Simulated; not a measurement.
How the band gap of rock-salt ZrC moves with the method

No measured value is used here.

```csv
level (code),value (eV),cell (Å³/atom)
LDA+SOC,0.00,12.91
PBE+SOC,0.00,12.91
PBE-D4,0.00,12.86
r²SCAN-D4,0.00,13.01
B3LYP (VWN-RPA form),0.00,13.27
LC-ωPBE,0.00,12.84
Hartree–Fock,…,13.74
```

Complete the blanks.


- Hartree–Fock, value (eV): 1.74

Computed values are for a static lattice. Levels without +SOC have no spin–orbit coupling; where heavier elements are present it shifts gaps, mostly down, and can invert bands. A gap of zero means that the bands touch or overlap; how far they overlap is not shown.  Values are at the level's own relaxed cell; LDA+SOC and PBE+SOC are at a cell taken from a published first-principles study. Cutoffs and k meshes differ between the levels. The program's density-functional and Hartree–Fock values are scalar-relativistic unless marked +SOC, with PAW data made under PBE.
